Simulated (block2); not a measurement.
**CH2AlN (SMILES N#[C][AlH2]): a chain of runs**

We compute a series of 14 runs (DMRG/ANO-RCC-MB) of CH2AlN. The setting varied is the bond dimension. The job is set up through a Python script.

The results are computed with block2 0.5.4.

## (1) Starting point

CH2AlN has 5 atoms, charge 0, and is taken as a singlet. SMILES: `N#[C][AlH2]`. Geometry: relaxed at PBE0-D4/def2-TZVP.

Bond lengths: N1–C2 1.154 Å, C2–Al3 1.938 Å, Al3–H4 1.573 Å, Al3–H5 1.572 Å. Angles: N1–C2–Al3 180.0°, C2–Al3–H4 117.0°, C2–Al3–H5 117.0°, H4–Al3–H5 126.1°.

## (2) The energy at DMRG/ANO-RCC-MB (start occupation bias 0.1) (run 1)

The input, job.py:

```python
import numpy as np
from pyscf import gto, mcscf, mp, scf
from pyblock2._pyscf.ao2mo import integrals as itg
from pyblock2.driver.core import DMRGDriver, SymmetryTypes

geom = """
N      1.382300    -1.346000     1.394200
C      0.714200    -0.698000     0.711800
Al    -0.407200     0.390000    -0.434600
H     -1.629700    -0.322900    -1.120200
H     -0.009700     1.903200    -0.592600
"""
mol = gto.M(
    atom=geom,
    basis="ano-rcc-mb",
    spin=0,
    verbose=3,
    max_memory=2000,
)
print("nao = %d" % (mol.nao))
mf = scf.RHF(mol)
mf.conv_tol = 1e-10
mf.max_cycle = 200
mf.kernel()
if not mf.converged:
    mf = mf.newton().run(mf.mo_coeff, mf.mo_occ)
print("E(SCF) = %.10f" % (mf.e_tot))
# natural orbitals of MP2 give a compact matrix product state
occ_no, mo = mcscf.addons.make_natural_orbitals(mp.MP2(mf, frozen=7).run())
mf.mo_coeff = mo
ncas, n_elec, spin, ecore, h1e, g2e, orb_sym = itg.get_rhf_integrals(mf, ncore=7, ncas=14, pg_symm=False, g2e_symm=1)
driver = DMRGDriver(scratch="./tmp", symm_type=SymmetryTypes.SU2, stack_mem=1500 << 20, n_threads=1)
# order the orbitals along the chain
idx = driver.orbital_reordering(h1e, g2e, method="fiedler")
print("orbital order:", idx.tolist())
h1e = h1e[np.ix_(idx, idx)]
g2e = g2e[np.ix_(idx, idx, idx, idx)]
orb_sym = np.array(orb_sym)[idx]
driver.initialize_system(n_sites=ncas, n_elec=n_elec, spin=spin, orb_sym=orb_sym)
mpo = driver.get_qc_mpo(h1e=h1e, g2e=g2e, ecore=ecore, iprint=1)
occs = np.array([1.9] * 7 + [0.1] * 7)[idx]
ket = driver.get_random_mps(tag="GS", bond_dim=4, nroots=1, occs=occs)
bond_dims = [4] * 3 + [5] * 4
noises = [0.0001] * 3 + [1e-05] * 4 + [0]
thrds = [1e-09] * 7
e = driver.dmrg(mpo, ket, n_sweeps=13, tol=1e-06, bond_dims=bond_dims, noises=noises, thrds=thrds, iprint=1)
ms, dws, es = driver.get_dmrg_results()
print("DW = %.3e" % (dws[-1]))
print(f"final energy = {e:.10f}")
dm1 = driver.get_1pdm(ket)
print("NOONs =", np.round(np.linalg.eigvalsh(dm1)[::-1], 5).tolist())
c_act = mf.mo_coeff[:, 7:21][:, idx]
dm_ao = c_act @ dm1 @ c_act.T + 2 * mf.mo_coeff[:, :7] @ mf.mo_coeff[:, :7].T
print("dipole moment (debye) =", np.round(scf.hf.dip_moment(mol, dm_ao, verbose=0), 4).tolist())
print(f"max block entropy = {max(driver.get_bipartite_entanglement(ket)):.4f}")
```

Command:

```sh
python job.py
```

Standard output:

```text
nao = 21
converged SCF energy = -335.150802336752
E(SCF) = -335.1508023368
E(RMP2) = -335.319387197289  E_corr = -0.168584860536524
E(SCS-RMP2) = -335.31984597376  E_corr = -0.169043637008214
orbital order: [13, 2, 12, 11, 1, 10, 9, 4, 3, 0, 8, 6, 7, 5]
integral symmetrize error =  0.0
integral cutoff error =  0.0
mpo terms =      22210

Build MPO | Nsites =    14 | Nterms =      22210 | Algorithm = FastBIP | Cutoff = 1.00e-20
 Site =     0 /    14 .. Mmpo =    14 DW = 0.00e+00 NNZ =       14 SPT = 0.0000 Tmvc = 0.001 T = 0.003
 Site =     1 /    14 .. Mmpo =    50 DW = 0.00e+00 NNZ =       56 SPT = 0.9200 Tmvc = 0.001 T = 0.004
 Site =     2 /    14 .. Mmpo =    72 DW = 0.00e+00 NNZ =      769 SPT = 0.7864 Tmvc = 0.001 T = 0.005
 Site =     3 /    14 .. Mmpo =   102 DW = 0.00e+00 NNZ =      878 SPT = 0.8804 Tmvc = 0.001 T = 0.006
 Site =     4 /    14 .. Mmpo =   140 DW = 0.00e+00 NNZ =     1295 SPT = 0.9093 Tmvc = 0.002 T = 0.007
 Site =     5 /    14 .. Mmpo =   186 DW = 0.00e+00 NNZ =     1730 SPT = 0.9336 Tmvc = 0.002 T = 0.008
 Site =     6 /    14 .. Mmpo =   240 DW = 0.00e+00 NNZ =     2144 SPT = 0.9520 Tmvc = 0.002 T = 0.008
 Site =     7 /    14 .. Mmpo =   186 DW = 0.00e+00 NNZ =     9811 SPT = 0.7802 Tmvc = 0.002 T = 0.014
 Site =     8 /    14 .. Mmpo =   140 DW = 0.00e+00 NNZ =     1732 SPT = 0.9335 Tmvc = 0.001 T = 0.004
 Site =     9 /    14 .. Mmpo =   102 DW = 0.00e+00 NNZ =     1297 SPT = 0.9092 Tmvc = 0.000 T = 0.003
 Site =    10 /    14 .. Mmpo =    72 DW = 0.00e+00 NNZ =      879 SPT = 0.8803 Tmvc = 0.000 T = 0.002
 Site =    11 /    14 .. Mmpo =    50 DW = 0.00e+00 NNZ =      509 SPT = 0.8586 Tmvc = 0.000 T = 0.001
 Site =    12 /    14 .. Mmpo =    14 DW = 0.00e+00 NNZ =      251 SPT = 0.6414 Tmvc = 0.000 T = 0.001
 Site =    13 /    14 .. Mmpo =     1 DW = 0.00e+00 NNZ =       14 SPT = 0.0000 Tmvc = 0.000 T = 0.000
Ttotal =      0.066 Tmvc-total = 0.014 MPO bond dimension =   240 MaxDW = 0.00e+00
NNZ =        21379 SIZE =       193236 SPT = 0.8894

Rank =     0 Ttotal =      0.067 MPO method = FastBipartite bond dimension =     240 NNZ =        21379 SIZE =       193236 SPT = 0.8894

Sweep =    0 | Direction =  forward | Bond dimension =    4 | Noise =  1.00e-04 | Dav threshold =  1.00e-09
Time elapsed =      0.073 | E =    -335.2406664649 | DW = 3.50584e-06

Sweep =    1 | Direction = backward | Bond dimension =    4 | Noise =  1.00e-04 | Dav threshold =  1.00e-09
Time elapsed =      0.164 | E =    -335.2655936944 | DE = -2.49e-02 | DW = 7.75107e-04

Sweep =    2 | Direction =  forward | Bond dimension =    4 | Noise =  1.00e-04 | Dav threshold =  1.00e-09
Time elapsed =      0.259 | E =    -335.2816094502 | DE = -1.60e-02 | DW = 6.10417e-03

Sweep =    3 | Direction = backward | Bond dimension =    5 | Noise =  1.00e-05 | Dav threshold =  1.00e-09
Time elapsed =      0.360 | E =    -335.2864569239 | DE = -4.85e-03 | DW = 2.70063e-03

Sweep =    4 | Direction =  forward | Bond dimension =    5 | Noise =  1.00e-05 | Dav threshold =  1.00e-09
Time elapsed =      0.475 | E =    -335.2960260472 | DE = -9.57e-03 | DW = 2.85711e-03

Sweep =    5 | Direction = backward | Bond dimension =    5 | Noise =  1.00e-05 | Dav threshold =  1.00e-09
Time elapsed =      0.589 | E =    -335.2978783930 | DE = -1.85e-03 | DW = 2.85922e-03

Sweep =    6 | Direction =  forward | Bond dimension =    5 | Noise =  1.00e-05 | Dav threshold =  1.00e-09
Time elapsed =      0.705 | E =    -335.3008068711 | DE = -2.93e-03 | DW = 3.31864e-03

Sweep =    7 | Direction = backward | Bond dimension =    5 | Noise =  0.00e+00 | Dav threshold =  1.00e-07
Time elapsed =      0.806 | E =    -335.3008068644 | DE = 6.68e-09 | DW = 3.31497e-03

DW = 3.315e-03
final energy = -335.3008068644
NOONs = [1.99728, 1.9927, 1.9892, 1.98497, 1.98437, 1.93789, 1.93698, 0.06504, 0.06346, 0.01614, 0.01256, 0.00929, 0.00844, 0.00169]
dipole moment (debye) = [-1.7204, 1.6692, -1.7579]
max block entropy = 0.2601
```

Run time: 3 s. Hardware: 1 thread of Arm Neoverse V1, shared host; peak memory 0.26 GiB.

## (3) A single-point energy at DMRG/ANO-RCC-MB (start occupation bias 0.1) (run 2)

The input, job.py:

```python
import numpy as np
from pyscf import gto, mcscf, mp, scf
from pyblock2._pyscf.ao2mo import integrals as itg
from pyblock2.driver.core import DMRGDriver, SymmetryTypes

mol = gto.M(atom="""
N      1.382300    -1.346000     1.394200
C      0.714200    -0.698000     0.711800
Al    -0.407200     0.390000    -0.434600
H     -1.629700    -0.322900    -1.120200
H     -0.009700     1.903200    -0.592600
""", basis="ano-rcc-mb", spin=0, verbose=3, max_memory=2000)
print("basis functions                = %d" % (mol.nao))
mf = scf.RHF(mol)
mf.conv_tol = 1e-10
mf.max_cycle = 200
mf.kernel()
if not mf.converged:
    mf = mf.newton().run(mf.mo_coeff, mf.mo_occ)
print(f"E(HF)                          = {mf.e_tot:.10f}")
occ_no, mo = mcscf.addons.make_natural_orbitals(mp.MP2(mf, frozen=7).run())
mf.mo_coeff = mo
ncas, n_elec, spin, ecore, h1e, g2e, orb_sym = itg.get_rhf_integrals(mf, ncore=7, ncas=14, pg_symm=False, g2e_symm=1)
drv = DMRGDriver(scratch="./tmp", symm_type=SymmetryTypes.SU2, stack_mem=1500 << 20, n_threads=1)
idx = drv.orbital_reordering(h1e, g2e, method="fiedler")
print("orbital order:", idx.tolist())
h1e = h1e[np.ix_(idx, idx)]
g2e = g2e[np.ix_(idx, idx, idx, idx)]
orb_sym = np.array(orb_sym)[idx]
drv.initialize_system(n_sites=ncas, n_elec=n_elec, spin=spin, orb_sym=orb_sym)
mpo = drv.get_qc_mpo(h1e=h1e, g2e=g2e, ecore=ecore, iprint=0)
occs = np.array([1.9] * 7 + [0.1] * 7)[idx]
mps = drv.get_random_mps(tag="GS", bond_dim=5, nroots=1, occs=occs)
bond_dims = [5] * 3 + [10] * 4
noises = [0.0001] * 3 + [1e-05] * 4 + [0]
thrds = [1e-09] * 7
e = drv.dmrg(mpo, mps, n_sweeps=13, tol=1e-06, bond_dims=bond_dims, noises=noises, thrds=thrds, iprint=1)
ms, dws, es = drv.get_dmrg_results()
print("discarded weight               = %.3e" % (dws[-1]))
print("total energy                   = %.10f" % (e))
dm1 = drv.get_1pdm(mps)
print("natural occupations            =", np.round(np.linalg.eigvalsh(dm1)[::-1], 5).tolist())
c_act = mf.mo_coeff[:, 7:21][:, idx]
dm_ao = c_act @ dm1 @ c_act.T + 2 * mf.mo_coeff[:, :7] @ mf.mo_coeff[:, :7].T
print("dipole moment (debye)          =", np.round(scf.hf.dip_moment(mol, dm_ao, verbose=0), 4).tolist())
print("max block entropy              = %.4f" % (max(drv.get_bipartite_entanglement(mps))))
```

Command:

```sh
python job.py
```

Standard output:

```text
basis functions                = 21
converged SCF energy = -335.150802336752
E(HF)                          = -335.1508023368
E(RMP2) = -335.319387197289  E_corr = -0.168584860536524
E(SCS-RMP2) = -335.31984597376  E_corr = -0.169043637008214
orbital order: [13, 2, 12, 11, 1, 10, 9, 4, 3, 0, 8, 6, 7, 5]

Sweep =    0 | Direction =  forward | Bond dimension =    5 | Noise =  1.00e-04 | Dav threshold =  1.00e-09
Time elapsed =      0.084 | E =    -335.2423358628 | DW = 6.36461e-05

Sweep =    1 | Direction = backward | Bond dimension =    5 | Noise =  1.00e-04 | Dav threshold =  1.00e-09
Time elapsed =      0.191 | E =    -335.2743923728 | DE = -3.21e-02 | DW = 5.91552e-04

Sweep =    2 | Direction =  forward | Bond dimension =    5 | Noise =  1.00e-04 | Dav threshold =  1.00e-09
Time elapsed =      0.303 | E =    -335.2946477995 | DE = -2.03e-02 | DW = 2.78346e-03

Sweep =    3 | Direction = backward | Bond dimension =   10 | Noise =  1.00e-05 | Dav threshold =  1.00e-09
Time elapsed =      0.467 | E =    -335.3117546569 | DE = -1.71e-02 | DW = 2.02038e-05

Sweep =    4 | Direction =  forward | Bond dimension =   10 | Noise =  1.00e-05 | Dav threshold =  1.00e-09
Time elapsed =      0.685 | E =    -335.3157620849 | DE = -4.01e-03 | DW = 1.57165e-04

Sweep =    5 | Direction = backward | Bond dimension =   10 | Noise =  1.00e-05 | Dav threshold =  1.00e-09
Time elapsed =      0.896 | E =    -335.3225679288 | DE = -6.81e-03 | DW = 1.64250e-04

Sweep =    6 | Direction =  forward | Bond dimension =   10 | Noise =  1.00e-05 | Dav threshold =  1.00e-09
Time elapsed =      1.114 | E =    -335.3239664142 | DE = -1.40e-03 | DW = 1.78854e-04

Sweep =    7 | Direction = backward | Bond dimension =   10 | Noise =  0.00e+00 | Dav threshold =  1.00e-07
Time elapsed =      1.302 | E =    -335.3240927374 | DE = -1.26e-04 | DW = 2.46238e-04

Sweep =    8 | Direction =  forward | Bond dimension =   10 | Noise =  0.00e+00 | Dav threshold =  1.00e-07
Time elapsed =      1.501 | E =    -335.3241394414 | DE = -4.67e-05 | DW = 2.62164e-04

Sweep =    9 | Direction = backward | Bond dimension =   10 | Noise =  0.00e+00 | Dav threshold =  1.00e-07
Time elapsed =      1.688 | E =    -335.3241511846 | DE = -1.17e-05 | DW = 2.66240e-04

Sweep =   10 | Direction =  forward | Bond dimension =   10 | Noise =  0.00e+00 | Dav threshold =  1.00e-07
Time elapsed =      1.886 | E =    -335.3241537298 | DE = -2.55e-06 | DW = 2.67848e-04

Sweep =   11 | Direction = backward | Bond dimension =   10 | Noise =  0.00e+00 | Dav threshold =  1.00e-07
Time elapsed =      2.074 | E =    -335.3241565525 | DE = -2.82e-06 | DW = 2.69242e-04

Sweep =   12 | Direction =  forward | Bond dimension =   10 | Noise =  0.00e+00 | Dav threshold =  1.00e-07
Time elapsed =      2.274 | E =    -335.3241568028 | DE = -2.50e-07 | DW = 2.69395e-04

discarded weight               = 2.694e-04
total energy                   = -335.3241568028
natural occupations            = [1.99294, 1.9882, 1.98351, 1.9719, 1.97023, 1.93222, 1.93137, 0.07264, 0.07225, 0.03421, 0.01738, 0.01628, 0.01393, 0.00293]
dipole moment (debye)          = [-1.698, 1.6475, -1.735]
max block entropy              = 0.3135
```

Wall time 4.5 s (1 thread of Arm Neoverse V1, shared host); peak memory 0.26 GiB.

Runs 3 to 11 aren't shown in full; the table further down has their settings and results.

## (4) The doublet cation: a single-point energy at DMRG/ANO-RCC-MB (start occupation bias 0.2) (run 12)

The input, block2_dmrg.py:

```python
import numpy as np
from pyscf import gto, mcscf, mp, scf
from pyblock2._pyscf.ao2mo import integrals as itg
from pyblock2.driver.core import DMRGDriver, SymmetryTypes

mol = gto.M(atom=[
    ("N", (1.382300, -1.346000, 1.394200)),
    ("C", (0.714200, -0.698000, 0.711800)),
    ("Al", (-0.407200, 0.390000, -0.434600)),
    ("H", (-1.629700, -0.322900, -1.120200)),
    ("H", (-0.009700, 1.903200, -0.592600)),
], basis="ano-rcc-mb", charge=1, spin=1, verbose=3, max_memory=2000)
print("nao = %d" % (mol.nao))
mf = scf.ROHF(mol)
mf.conv_tol = 1e-10
mf.max_cycle = 200
mf.kernel()
if not mf.converged:
    mf = mf.newton().run(mf.mo_coeff, mf.mo_occ)
print(f"E(HF) = {mf.e_tot:.10f}")
occ_no, mo = mcscf.addons.make_natural_orbitals(mp.MP2(mf.to_uhf(), frozen=7).run())
mf.mo_coeff = mo
ncas, n_elec, spin, ecore, h1e, g2e, orb_sym = itg.get_rhf_integrals(mf, ncore=7, ncas=14, pg_symm=False, g2e_symm=1)
driver = DMRGDriver(scratch="./tmp", symm_type=SymmetryTypes.SU2, stack_mem=1500 << 20, n_threads=1)
idx = driver.orbital_reordering(h1e, g2e, method="fiedler")
print("orbital order:", idx.tolist())
h1e = h1e[np.ix_(idx, idx)]
g2e = g2e[np.ix_(idx, idx, idx, idx)]
orb_sym = np.array(orb_sym)[idx]
driver.initialize_system(n_sites=ncas, n_elec=n_elec, spin=spin, orb_sym=orb_sym)
mpo = driver.get_qc_mpo(h1e=h1e, g2e=g2e, ecore=ecore, iprint=0)
occs = np.array([1.8] * 6 + [1.0] * 1 + [0.2] * 7)[idx]
ket = driver.get_random_mps(tag="GS", bond_dim=25, nroots=1, occs=occs)
bond_dims = [25] * 3 + [50] * 4
noises = [0.0001] * 3 + [1e-05] * 4 + [0]
thrds = [1e-07] * 7
e = driver.dmrg(mpo, ket, n_sweeps=13, tol=1e-06, bond_dims=bond_dims, noises=noises, thrds=thrds, iprint=1)
ms, dws, es = driver.get_dmrg_results()
print("discarded weight = %.3e" % (dws[-1]))
print(f"final energy = {e:.10f}")
dm1 = driver.get_1pdm(ket)
print("natural occupations =", np.round(np.linalg.eigvalsh(dm1)[::-1], 5).tolist())
c_act = mf.mo_coeff[:, 7:21][:, idx]
dm_ao = c_act @ dm1 @ c_act.T + 2 * mf.mo_coeff[:, :7] @ mf.mo_coeff[:, :7].T
print("dipole / D =", np.round(scf.hf.dip_moment(mol, dm_ao, verbose=0), 4).tolist())
print(f"largest bipartite entropy = {max(driver.get_bipartite_entanglement(ket)):.4f}")
csf, coef = driver.get_csf_coefficients(ket, cutoff=0.08, iprint=1)
print(f"c0^2 = {np.max(np.abs(coef)) ** 2:.4f}")
```

Command:

```sh
python block2_dmrg.py
```

Standard output:

```text
nao = 21
converged SCF energy = -334.68682036934
E(HF) = -334.6868203693
E(UMP2) = -334.858786827383  E_corr = -0.171966458043297
E(SCS-UMP2) = -334.859157379327  E_corr = -0.172337009986752
orbital order: [13, 12, 11, 9, 10, 6, 3, 1, 2, 7, 5, 0, 4, 8]

Sweep =    0 | Direction =  forward | Bond dimension =   25 | Noise =  1.00e-04 | Dav threshold =  1.00e-07
Time elapsed =      0.504 | E =    -334.8529531422 | DW = 6.71674e-05

Sweep =    1 | Direction = backward | Bond dimension =   25 | Noise =  1.00e-04 | Dav threshold =  1.00e-07
Time elapsed =      0.969 | E =    -334.8763670501 | DE = -2.34e-02 | DW = 5.05765e-04

Sweep =    2 | Direction =  forward | Bond dimension =   25 | Noise =  1.00e-04 | Dav threshold =  1.00e-07
Time elapsed =      1.431 | E =    -334.8790765235 | DE = -2.71e-03 | DW = 6.15591e-04

Sweep =    3 | Direction = backward | Bond dimension =   50 | Noise =  1.00e-05 | Dav threshold =  1.00e-07
Time elapsed =      2.226 | E =    -334.8828041755 | DE = -3.73e-03 | DW = 2.32783e-05

Sweep =    4 | Direction =  forward | Bond dimension =   50 | Noise =  1.00e-05 | Dav threshold =  1.00e-07
Time elapsed =      3.388 | E =    -334.8845914797 | DE = -1.79e-03 | DW = 9.62678e-05

Sweep =    5 | Direction = backward | Bond dimension =   50 | Noise =  1.00e-05 | Dav threshold =  1.00e-07
Time elapsed =      4.521 | E =    -334.8856596925 | DE = -1.07e-03 | DW = 1.38896e-04

Sweep =    6 | Direction =  forward | Bond dimension =   50 | Noise =  1.00e-05 | Dav threshold =  1.00e-07
Time elapsed =      5.657 | E =    -334.8861855034 | DE = -5.26e-04 | DW = 1.38296e-04

Sweep =    7 | Direction = backward | Bond dimension =   50 | Noise =  0.00e+00 | Dav threshold =  1.00e-07
Time elapsed =      6.712 | E =    -334.8863331560 | DE = -1.48e-04 | DW = 1.34016e-04

Sweep =    8 | Direction =  forward | Bond dimension =   50 | Noise =  0.00e+00 | Dav threshold =  1.00e-07
Time elapsed =      7.786 | E =    -334.8863996789 | DE = -6.65e-05 | DW = 1.34596e-04

Sweep =    9 | Direction = backward | Bond dimension =   50 | Noise =  0.00e+00 | Dav threshold =  1.00e-07
Time elapsed =      8.840 | E =    -334.8864038844 | DE = -4.21e-06 | DW = 1.32773e-04

Sweep =   10 | Direction =  forward | Bond dimension =   50 | Noise =  0.00e+00 | Dav threshold =  1.00e-07
Time elapsed =      9.925 | E =    -334.8864756611 | DE = -7.18e-05 | DW = 1.32511e-04

Sweep =   11 | Direction = backward | Bond dimension =   50 | Noise =  0.00e+00 | Dav threshold =  1.00e-07
Time elapsed =     10.979 | E =    -334.8864798475 | DE = -4.19e-06 | DW = 1.32083e-04

Sweep =   12 | Direction =  forward | Bond dimension =   50 | Noise =  0.00e+00 | Dav threshold =  1.00e-07
Time elapsed =     12.066 | E =    -334.8864800973 | DE = -2.50e-07 | DW = 1.32187e-04

discarded weight = 1.322e-04
final energy = -334.8864800973
natural occupations = [1.99044, 1.97948, 1.97353, 1.92839, 1.92696, 1.92671, 1.00613, 0.07747, 0.07604, 0.05946, 0.02562, 0.01484, 0.0103, 0.00465]
dipole / D = [-3.5415, 3.4124, -3.7084]
largest bipartite entropy = 0.5227
mps center changed (temporarily)
DTRIE T =      0.001
Number of CSF =          5 (cutoff =      0.08)
Sum of weights of included CSF =    0.901040660566217

CSF          0 00000-22202220  =    0.921350526349368
CSF          1 00000-22220220  =   -0.125591845683113
CSF          2 00000-222+-2+-  =    0.123665346855498
CSF          3 00000-22202202  =   -0.117055085552321
CSF          4 000-0+-2202220  =    0.085939195908014
c0^2 = 0.8489
```

Run time: 15 s. Hardware: 1 thread of Arm Neoverse V1, shared host; peak memory 0.27 GiB.

Run 13 isn't shown in full; the table further down has it.

[end of part 1 of 2]
